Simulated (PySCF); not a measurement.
Intended: C2H6, triplet, at the geometry of the source list (a higher spin typed on purpose: for a closed-shell molecule this is an excited state), DF-MP2/cc-pVDZ (PySCF).

The PySCF input:
```python
from pyscf import gto, scf, mp

mol = gto.Mole()
mol.atom = '''
    C    -0.752800    0.107600   -0.016200
    C     0.753000   -0.107900    0.016500
    H    -1.218100   -0.547600   -0.749000
    H    -0.987300    1.136100   -0.282200
    H    -1.191600   -0.101900    0.957200
    H     0.987600   -1.136100    0.283800
    H     1.218500    0.549700    0.747300
    H     1.190700    0.100100   -0.957600
'''
mol.basis = 'cc-pvdz'
mol.charge = 0
mol.spin = 2
mol.verbose = 3
mol.build()

mf = scf.UHF(mol)
mf = mf.density_fit(auxbasis='def2-universal-jkfit')
mf.kernel()

pt = mp.MP2(mf, frozen=[1, 2])
pt.kernel()
print('E(MP2) = %.10f' % pt.e_tot)
```

It wrote (shortened):

```
converged SCF energy = -78.828165270683  <S^2> = 2.0160473  2S+1 = 3.0106792
E(DFUMP2) = -79.0981230367506  E_corr = -0.269957766067552
E(SCS-DFUMP2) = -79.0929149746847  E_corr = -0.264749704001726
E(MP2) = -79.0981230368
```

Q: Diagnose this run.

A: The frozen orbitals were listed from 1, but PySCF counts from 0. The run ends without an error, but with the wrong result: -79.09812 Eh against -79.15080 Eh for the correct input (33.05 kcal/mol). Signs: MP2 correlation energy -0.2700 Eh in place of -0.3226 Eh. Mend: frozen=2.
```diff
-pt = mp.MP2(mf, frozen=[1, 2])
+pt = mp.MP2(mf, frozen=2)
 pt.kernel()
```
